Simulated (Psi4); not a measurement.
**LiF (SMILES [Li][F]) at SVWN5/cc-pVTZ**

Aim: the energy change on altering one bond length of LiF at SVWN5/cc-pVTZ, from 2 runs. 

Program for the calculation: Psi4 1.11.

1 further run of the same task is left out (it didn't finish).

## Step 1: The structure to begin with

LiF has 2 atoms, charge 0, and is taken as a singlet. As SMILES, `[Li][F]`. The coordinates come from a PBE0-D4/def2-TZVP relaxation.

Bond lengths: Li1–F2 1.560 Å.

## Step 2: Energy and gradient at SVWN5/cc-pVTZ

Contents of fli.xyz:

```xyz
2
FLi
Li    -0.664430     0.218370    -0.344950
F      0.664430    -0.218370     0.344950
```

Contents of calc.py:

```python
import psi4

psi4.set_memory('2200 MB')
psi4.set_num_threads(1)
psi4.core.set_output_file('fli.out', False)

with open('fli.xyz') as f:
    atoms = ''.join(f.readlines()[2:])
molecule = psi4.geometry('0 1\n' + atoms + 'symmetry c1')

psi4.set_options({
    'basis': 'cc-pVTZ',
    'puream': True,
    'e_convergence': 1e-09,
    'd_convergence': 1e-08,
    'scf_type': 'pk',
    'dft_radial_points': 99,
    'dft_spherical_points': 590,
})

e_tot, wfn = psi4.gradient("scf", dft_functional={"name": "SVWN5", "x_functionals": {"LDA_X": {}}, "c_functionals": {"LDA_C_VWN": {}}}, molecule=molecule, return_wfn=True)
psi4.oeprop(wfn, "WIBERG_LOWDIN_INDICES", "MAYER_INDICES", "DIPOLE")
print('gradient / Eh bohr^-1')
print(e_tot.np.round(6))
print(f'energy = {wfn.energy():.10f} Eh')
for k, v in sorted(psi4.core.scalar_variables().items()):
    print(f'{k:45s} {v:18.10f}')
```

Run with:

```console
python calc.py
```

fli.out:

```text
[...]
  Running in c1 symmetry.
[...]
  Nuclear repulsion =    9.160769998843989
[...]
  Multiplicity = 1
[...]
  Nalpha       = 6
  Nbeta        = 6
[...]
    Number of basis functions: 60
[...]
   @RKS iter   1:  -106.52783010096397   -2.81985e-01   1.17381e-02 DIIS/ADIIS
[...]
   @RKS iter  10:  -106.69204660609488   -7.10543e-14   1.46323e-09 DIIS
[...]
    Orbital Energies [Eh]
    ---------------------
    Doubly Occupied:
       1A    -23.935487     2A     -1.830143     3A     -0.894383
       4A     -0.242823     5A     -0.232460     6A     -0.232460
[...]
  @RKS Final Energy:  -106.69204660609488
   => Energetics <=
    Nuclear Repulsion Energy =              9.1607699988439890
    One-Electron Energy =                -169.0623581923431971
    Two-Electron Energy =                  64.8008353351129358
    DFT Exchange-Correlation Energy =     -11.5912937477086082
    Empirical Dispersion Energy =           0.0000000000000000
    VV10 Nonlocal Energy =                  0.0000000000000000
    Total Energy =                       -106.6920466060948769
[...]
  -Total Gradient:
     Atom            X                  Y                   Z
    ------   -----------------  -----------------  -----------------
       1       -0.000000000000     0.000000000000     0.001468147159
       2        0.000000000000    -0.000000000000    -0.001474857303
[...]
 Multipole Moments:
 ------------------------------------------------------------------------------------
     Multipole            Electronic (a.u.)      Nuclear  (a.u.)        Total (a.u.)
 ------------------------------------------------------------------------------------
 L = 1.  Multiply by 2.5417464519 to convert [e a0] to [Debye]
 Dipole X            :         -0.0000000            0.0000000           -0.0000000
 Dipole Y            :         -0.0000000            0.0000000           -0.0000000
 Dipole Z            :         -3.0493673            0.6966421           -2.3527251
 Magnitude           :                                                    2.3527251
[...]
```

The script printed:

```text
gradient / Eh bohr^-1
[[-0.        0.        0.001468]
 [ 0.       -0.       -0.001475]]
energy = -106.6920466061 Eh
CURRENT ENERGY                                   -106.6920466061
CURRENT REFERENCE ENERGY                         -106.6920466061
DD SOLVATION ENERGY                                 0.0000000000
DFT FUNCTIONAL TOTAL ENERGY                      -106.6920466061
DFT TOTAL ENERGY                                 -106.6920466061
DFT VV10 ENERGY                                     0.0000000000
DFT XC ENERGY                                     -11.5912937477
GRID ELECTRONS ALPHA                                6.0000003533
GRID ELECTRONS BETA                                 6.0000003533
GRID ELECTRONS TOTAL                               12.0000007066
NUCLEAR REPULSION ENERGY                            9.1607699988
ONE-ELECTRON ENERGY                              -169.0623581923
PCM POLARIZATION ENERGY                             0.0000000000
PE ENERGY                                           0.0000000000
SCF ITERATION ENERGY                             -106.6920466061
SCF ITERATIONS                                     10.0000000000
SCF TOTAL ENERGY                                 -106.6920466061
TWO-ELECTRON ENERGY                                64.8008353351
XC GRID RADIAL POINTS                              99.0000000000
XC GRID SPHERICAL POINTS                          590.0000000000
XC GRID TOTAL POINTS                           113647.0000000000
```

Wall time 12 s (1 thread of Intel Xeon at 2.50GHz (Skylake/Cascade Lake), shared host); peak memory 0.36 GiB.

## Step 3: The distorted shape, same level

Contents of fli.dat:

```
memory 2.2 GB

molecule system {
  0 1
  Li    -0.863741     0.283875    -0.448426
  F      0.664430    -0.218370     0.344950
  symmetry c1
}

set globals {
  basis cc-pVTZ
  puream true
  e_convergence 1e-09
  d_convergence 1e-08
  scf_type pk
  dft_radial_points 99
  dft_spherical_points 590
}

gradient('scf', dft_functional={"name": "SVWN5", "x_functionals": {"LDA_X": {}}, "c_functionals": {"LDA_C_VWN": {}}})
```

Run with:

```console
psi4 fli.dat fli.out -n 1
```

fli.out:

```text
[...]
  Running in c1 symmetry.
[...]
  Nuclear repulsion =    7.965980210887801
[...]
  Multiplicity = 1
[...]
  Nalpha       = 6
  Nbeta        = 6
[...]
    Number of basis functions: 60
[...]
   @RKS iter   1:  -106.52523746809251   -2.92896e-01   1.12664e-02 ADIIS/DIIS
[...]
   @RKS iter  10:  -106.68136933446247   -1.42109e-13   4.68633e-09 DIIS
[...]
    Orbital Energies [Eh]
    ---------------------
    Doubly Occupied:
       1A    -23.922091     2A     -1.859036     3A     -0.871780
       4A     -0.225952     5A     -0.209470     6A     -0.209470
[...]
  @RKS Final Energy:  -106.68136933446247
   => Energetics <=
    Nuclear Repulsion Energy =              7.9659802108878006
    One-Electron Energy =                -166.8154746171421152
    Two-Electron Energy =                  63.7240423725412981
    DFT Exchange-Correlation Energy =     -11.5559173007494689
    Empirical Dispersion Energy =           0.0000000000000000
    VV10 Nonlocal Energy =                  0.0000000000000000
    Total Energy =                       -106.6813693344624738
[...]
 Multipole Moments:
 ------------------------------------------------------------------------------------
     Multipole            Electronic (a.u.)      Nuclear  (a.u.)        Total (a.u.)
 ------------------------------------------------------------------------------------
 L = 1.  Multiply by 2.5417464519 to convert [e a0] to [Debye]
 Dipole X            :         -0.0000000           -0.0000000           -0.0000000
 Dipole Y            :         -0.0000000            0.0000000           -0.0000000
 Dipole Z            :         -3.5050834            0.8011291           -2.7039543
 Magnitude           :                                                    2.7039543
[...]
  -Total Gradient:
     Atom            X                  Y                   Z
    ------   -----------------  -----------------  -----------------
       1       -0.000000000000     0.000000000000    -0.041154707386
       2       -0.000000000000    -0.000000000000     0.041138852516
[...]
```

It took 12 s on 1 thread of Intel Xeon at 2.50GHz (Skylake/Cascade Lake), shared host; peak memory 0.38 GiB.

## Step 4: Outcome

Level: SVWN5/cc-pVTZ.

```
                                                          quantity          value
                                         first shape: total energy  -106.69205 Eh
                                        first shape: dipole moment         5.98 D
                                          first shape: HOMO energy       -6.33 eV
                                          first shape: LUMO energy       -1.39 eV
                                        first shape: HOMO–LUMO gap        4.94 eV
                             first shape: largest force on an atom     0.076 eV/Å
                                     distorted shape: total energy  -106.68137 Eh
                                    distorted shape: dipole moment         6.87 D
                                      distorted shape: HOMO energy       -5.70 eV
                                      distorted shape: LUMO energy       -1.56 eV
                                    distorted shape: HOMO–LUMO gap        4.14 eV
                         distorted shape: largest force on an atom     2.116 eV/Å
energy change with the Li1–F2 bond stretched from 1.560 to 1.794 Å       0.291 eV
```

With the Li1–F2 bond stretched from 1.560 to 1.794 Å the energy rises by 0.29 eV (28.0 kJ/mol). The first shape isn't relaxed at this level, so the change isn't measured from a minimum.
